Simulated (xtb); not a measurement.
CH5O, charge +2, quartet, geometry from GFN2-xTB of the parent state (a state made from the parent by changing its charge; the spin is typed, not shown lowest).

Here is a job for xtb.
```
$ xtb mol.xyz --gfn 0 --chrg 2 --uhf 3 --json

# file mol.xyz
7

C     -0.01927668     0.75112854     0.00090995
O     -0.01945091    -0.71002909     0.07309383
H     -1.05393514     1.08479565     0.06211764
H      0.89956319    -1.05604335     0.06619891
H      0.52546643     1.12435414     0.86667889
H      0.43988827     1.11244731    -0.91822338
H     -0.53971541    -1.09209225    -0.66698245
```

What does this run give for the total energy, partial charges in atom order?


```
Item                                                                                     Value
-----------------------------  ---------------------------------------------------------------
total energy                                                                      -3.954134 Ha
partial charges in atom order  C1 -0.36, O2 -0.26, H3 0.52, H4 0.55, H5 0.52, H6 0.49, H7 0.55
```
